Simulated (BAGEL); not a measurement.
# BH3SO (SMILES OBS): HF/def2-TZVP (density fitting with qzvpp-jkfit)

Aim: the vertical singlet–triplet gap of BH3SO at HF/def2-TZVP (density fitting with qzvpp-jkfit), from 2 runs. 

The results are computed with BAGEL 1.2.2.

**1. The structure to begin with**

BH3SO has 6 atoms, charge 0, and is taken as a singlet. SMILES: `OBS`. Geometry: relaxed at PBE0-D4/def2-TZVP. This is one conformer, not always the lowest.

Bond lengths: O1–B2 1.351 Å, B2–S3 1.813 Å, O1–H4 0.961 Å, B2–H5 1.193 Å, S3–H6 1.340 Å. Angles: O1–B2–S3 121.4°, O1–B2–H5 118.0°, S3–B2–H5 120.6°, B2–O1–H4 115.3°, B2–S3–H6 96.0°.

**2. The energy at HF/def2-TZVP (density fitting with qzvpp-jkfit)**

Input file input.json:

```json
{ "bagel" : [

{
  "title" : "molecule",
  "basis" : "def2-tzvp.json",
  "df_basis" : "qzvpp-jkfit",
  "angstrom" : true,
  "geometry" : [
    { "atom" : "O", "xyz" : [      -1.104400,      -0.090400,      -1.001800 ] },
    { "atom" : "B", "xyz" : [       0.054600,       0.169700,      -0.358100 ] },
    { "atom" : "S", "xyz" : [       0.336900,      -0.392500,       1.342100 ] },
    { "atom" : "H", "xyz" : [      -1.753100,      -0.587100,      -0.495400 ] },
    { "atom" : "H", "xyz" : [       0.894300,       0.783600,      -0.941900 ] },
    { "atom" : "H", "xyz" : [       1.571700,       0.116600,       1.455100 ] }
  ]
},

{
  "title" : "hf"
},

{
  "title" : "print",
  "file" : "orbitals.molden",
  "orbitals" : true
}

]}
```

The basis set def2-TZVP is read from a file made from the Basis Set Exchange's data (not shown).

Started as:

```sh
BAGEL_NUM_THREADS=1 BAGEL input.json > input.out
```

Standard output:

```text
* using 1 threads per process

  ===============================================================
  ===============================================================

  *** Geometry ***

  { "atom" : "O", "xyz" : [     -2.087014,     -0.170831,     -1.893128 ] },
  { "atom" : "B", "xyz" : [      0.103179,      0.320687,     -0.676711 ] },
  { "atom" : "S", "xyz" : [      0.636649,     -0.741718,      2.536201 ] },
  { "atom" : "H", "xyz" : [     -3.312879,     -1.109458,     -0.936170 ] },
  { "atom" : "H", "xyz" : [      1.689982,      1.480789,     -1.779933 ] },
  { "atom" : "H", "xyz" : [      2.970083,      0.220342,      2.749740 ] },

  Number of auxiliary basis functions:      334

  Since a DF basis is specified, we compute 2- and 3-index integrals:
    o Being stored without compression. Storage requirement is 0.037 GB

  Number of basis functions:      117
  Number of electrons      :       32

    * METHOD: MOLECULE                             0.15

  *** RHF ***

  === Nuclear Repulsion ===
    88.7688684799

      * DIIS with orbital gradients will be used.

  === RHF iteration (def2-tzvp.json) ===
      0       -498.75329368          0.02202024           0.04
      1       -498.87282944          0.01530705           0.04
      2       -498.95510861          0.00172264           0.04
      3       -498.95709742          0.00034557           0.04
      4       -498.95719727          0.00011939           0.04
      5       -498.95721104          0.00002984           0.04
      6       -498.95721203          0.00000897           0.04
      7       -498.95721211          0.00000313           0.04
      8       -498.95721212          0.00000113           0.04
      9       -498.95721213          0.00000041           0.04
     10       -498.95721213          0.00000016           0.04
     11       -498.95721213          0.00000004           0.04
     12       -498.95721213          0.00000001           0.04
     13       -498.95721213          0.00000001           0.04
    * SCF iteration converged.

    * Permanent dipole moment:
           (   -0.021107,     0.091199,    -0.248655) a.u.

    * METHOD: HF                                   0.73

    * METHOD: PRINT                                0.03

  ===============================================================
```

Wall time 1.1 s (1 thread of Arm Neoverse V1, shared host); peak memory 0.11 GiB.

**3. The triplet, same level**

Input file calc.json:

```json
{ "bagel" : [

{
  "title" : "molecule",
  "basis" : "def2-tzvp.json",
  "df_basis" : "qzvpp-jkfit",
  "angstrom" : "true",
  "geometry" : [
    { "atom" : "O", "xyz" : [      -1.104400,      -0.090400,      -1.001800 ] },
    { "atom" : "B", "xyz" : [       0.054600,       0.169700,      -0.358100 ] },
    { "atom" : "S", "xyz" : [       0.336900,      -0.392500,       1.342100 ] },
    { "atom" : "H", "xyz" : [      -1.753100,      -0.587100,      -0.495400 ] },
    { "atom" : "H", "xyz" : [       0.894300,       0.783600,      -0.941900 ] },
    { "atom" : "H", "xyz" : [       1.571700,       0.116600,       1.455100 ] }
  ]
},

{ "title" : "uhf", "nopen" : 2 },

{ "title" : "print", "file" : "orbitals.molden", "orbitals" : "true" }

]}
```

The basis set def2-TZVP is read from a file made from the Basis Set Exchange's data (not shown).

Started as:

```sh
BAGEL_NUM_THREADS=1 BAGEL calc.json > calc.out
```

Standard output:

```text
* using 1 threads per process

  ===============================================================
  ===============================================================

  *** Geometry ***

  { "atom" : "O", "xyz" : [     -2.087014,     -0.170831,     -1.893128 ] },
  { "atom" : "B", "xyz" : [      0.103179,      0.320687,     -0.676711 ] },
  { "atom" : "S", "xyz" : [      0.636649,     -0.741718,      2.536201 ] },
  { "atom" : "H", "xyz" : [     -3.312879,     -1.109458,     -0.936170 ] },
  { "atom" : "H", "xyz" : [      1.689982,      1.480789,     -1.779933 ] },
  { "atom" : "H", "xyz" : [      2.970083,      0.220342,      2.749740 ] },

  Number of auxiliary basis functions:      334

  Since a DF basis is specified, we compute 2- and 3-index integrals:
    o Being stored without compression. Storage requirement is 0.037 GB

  Number of basis functions:      117
  Number of electrons      :       32

    * METHOD: MOLECULE                             0.15

  *** Open-shell HF ***

  === Nuclear Repulsion ===
    88.7688684799

      * DIIS with orbital gradients will be used.

  === UHF iteration (def2-tzvp.json) ===
      0       -498.40561555          0.04795141           0.09
      1       -498.46232117          0.05243825           0.09
      2       -498.56620196          0.03965598           0.09
      3       -498.73553311          0.00263121           0.09
      4       -498.74308670          0.00170533           0.09
      5       -498.74585411          0.00117387           0.09
      6       -498.74886550          0.00045609           0.09
      7       -498.74941063          0.00016983           0.09
      8       -498.74951829          0.00005448           0.09
      9       -498.74953004          0.00003223           0.09
     10       -498.74953433          0.00001319           0.09
     11       -498.74953500          0.00000701           0.09
     12       -498.74953531          0.00000383           0.09
     13       -498.74953547          0.00000156           0.09
     14       -498.74953549          0.00000062           0.09
     15       -498.74953549          0.00000036           0.09
     16       -498.74953549          0.00000024           0.09
     17       -498.74953549          0.00000013           0.09
     18       -498.74953549          0.00000009           0.09
     19       -498.74953549          0.00000007           0.09
     20       -498.74953549          0.00000005           0.09
     21       -498.74953549          0.00000004           0.09
     22       -498.74953549          0.00000003           0.09
     23       -498.74953549          0.00000002           0.09
     24       -498.74953549          0.00000001           0.09
     25       -498.74953549          0.00000001           0.09
    * SCF iteration converged.

    * S^2 (UHF) is 2.0242

    * Permanent dipole moment:
           (    0.531191,     0.268113,    -0.072793) a.u.

    * METHOD: UHF                                  2.43

    * METHOD: PRINT                                0.03

  ===============================================================
```

Wall time 2.8 s (1 thread of Arm Neoverse V1, shared host); peak memory 0.11 GiB.

**4. Summary of results**

Level: HF/def2-TZVP (density fitting with qzvpp-jkfit).

| quantity | value |
| --- | --- |
| singlet: total energy | -498.95721 Eh |
| singlet: dipole moment | 0.68 D |
| singlet: HOMO energy | -10.71 eV |
| singlet: LUMO energy | 3.10 eV |
| singlet: HOMO–LUMO gap | 13.81 eV |
| triplet: total energy | -498.74954 Eh |
| triplet: dipole moment | 1.52 D |
| triplet: ⟨S²⟩ | 2.024 |
| vertical energy of the triplet above the singlet | 5.651 eV |

In words: At this shape the triplet lies 5.65 eV (130 kcal/mol) above the singlet.
